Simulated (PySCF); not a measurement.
Species: C4H11P.
Geometry (PBE0-D3(BJ)/def2-TZVP, Å), atoms numbered from 1 in this order:
```
atom  x, y, z in Å
C1     2.6589    0.4389   -0.5412
C2     1.3625   -0.3528   -0.4726
P3     0.1525    0.3991    0.7078
C4    -1.3722   -0.5604    0.2873
C5    -2.6158    0.0353    0.9284
H6     3.1132    0.5409    0.4473
H7     3.3850   -0.0492   -1.1959
H8     2.4858    1.4456   -0.9298
H9     0.9143   -0.4525   -1.4657
H10    1.5603   -1.3667   -0.1094
H11   -0.1512    1.5537   -0.0691
H12   -1.2106   -1.5779    0.6578
H13   -1.4902   -0.6325   -0.7979
H14   -2.5106    0.0962    2.0141
H15   -2.8052    1.0463    0.5587
H16   -3.5000   -0.5684    0.7097
```

All values: wB97X-D/pcSseg-2 (PySCF, non-relativistic), on one gas-phase PBE0-D3(BJ)/def2-TZVP geometry that isn't relaxed in the solvent. The solvent is an IEF-PCM continuum (van der Waals radii × 1.2). Only the electrostatic response of the medium enters.

Gas phase at wB97X-D/pcSseg-2: HOMO -8.47 eV, LUMO 2.11 eV, dipole 1.43 D.

Q: What does the continuum do to the energy, the frontier levels and the dipole at wB97X-D/pcSseg-2 in chloroform?

A: 
```csv
solvent,ε,E(solvent) − E(gas) (kcal/mol),polarisation term (kcal/mol),distortion of the solute (kcal/mol),HOMO (eV),LUMO (eV),dipole (D)
chloroform,4.711,-1.73,-1.97,0.24,-8.52,2.22,1.87
```

Polarisation term: ½ Σ q·V over the induced surface charges. Distortion: the rise of the solute's own energy as its density leaves the gas-phase optimum.

Q: Which radius a makes the point-dipole formula ΔE = −[(ε − 1)/(2ε + 1)]·μ²/a³ give the value in chloroform, with the gas-phase dipole?

A: μ = 0.563 au and |ΔE| = 0.00276 Eh give a = 1.82 Å; the farthest nucleus lies 3.61 Å from the centroid of the nuclei, so such a sphere wouldn't even hold the nuclei. The formula assumes a rigid point dipole at the centre of a sphere.

Q: Give the dipole vector in the frame of the coordinates (D, pointing from negative to positive charge), gas and chloroform.

A: Gas (-0.28, -0.71, -1.21), solvent (-0.37, -0.92, -1.59). Its length changes by +31 % and its direction by less than 1°.

On one thread of an Arm Neoverse V1, shared host with 32 logical CPUs at a one-minute load of 10, this took 65 s of wall time and 1.7 GiB of memory at its peak. This is the whole shielding run at wB97X-D/pcSseg-2 in chloroform, SCF included.

The pairwise dispersion term of wB97X-D wasn't added to the energies; at a given geometry it leaves orbitals and properties as they are.
